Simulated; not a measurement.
Input file:

```yaml
crystal:
  periodic: [false, false, false]
  atoms:
    - {symbol: C, position_ang: [0.000000, 0.000000, 0.000000]}
    - {symbol: Na, position_ang: [0.000000, 0.000000, 2.228800]}
basis:
  gaussian: {orbitals: cc-pVTZ}
magnetization: {spin_polarized: false, initial_magnetization: 3}
correlation: {active_space: {ras: {orbitals: [7, 3, 54], electrons: 37, max_holes: 2, max_particles: 2}, fixed_orbitals: true}}
accuracy: high
```

```sh
$ dft run in.yaml --threads 1 --pin off --events-out ev --progress --plain --max-ram 2393MiB
```

**Question.** One thing in this input was set wrong on purpose, beside settings that are merely unusual. What is the gravest fault, and what does the program do?

**Answer.** Electron count of the space is wrong. How the run ends: stopped by an error.
```
855 factors; integrals over basis functions are off by at most 3.6e-9 eV
mean field evaluation 1: about -5430.8255 eV, gradient 8.5e0 eV
mean field evaluation 2: about -5430.8543 eV, gradient 8.5e0 eV
mean field evaluation 4: about -5430.3734 eV, gradient 5.2e0 eV
mean field evaluation 8: about -5431.2340 eV, gradient 9.6e-1 eV
mean field evaluation 16: about -5431.2469 eV, gradient 2.8e-1 eV
mean field -5431.24955298 eV, -199.5947396388 hartree, gradient 2.6e-8 eV, S^2 3.750000; 0 other end points of the search recorded, 0 dependent functions left out
reference -5431.24955298 eV, -199.5947396388 hartree; 10, 7 occupied and 54, 57 virtual orbitals, 855 factors
Error: 37 electrons in 64 orbitals form no window around the highest filled level of the reference
```

Time and hardware: a run of the calculation behind this (2 atoms in its input) lasted 0.69 s of wall time on one thread of Arm Neoverse V1. The host was shared, so the time is rough. The program was a development build.
